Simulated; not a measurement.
**Voigt–Reuss–Hill shear modulus of fcc Ag at several levels of theory**

No measured value is used here.

Question: Put these levels in order of the Voigt–Reuss–Hill shear modulus that they give for fcc Ag, smallest first: PBE, PBEsol, r²SCAN.

Answer: PBE (27.9 GPa), r²SCAN (29.8 GPa), PBEsol (37.0 GPa)

Unless a cell is named, each level is at its own relaxed cell (PBE 17.84, PBEsol 16.66, r²SCAN 17.28 Å³/atom).

Each level is taken at its own relaxed cell, with a 28×28×28 k mesh. The cutoff is 520 eV for PBE and PBEsol and 600 eV for r²SCAN. The program's density-functional and Hartree–Fock values are scalar-relativistic unless marked +SOC, with PAW data made under PBE.
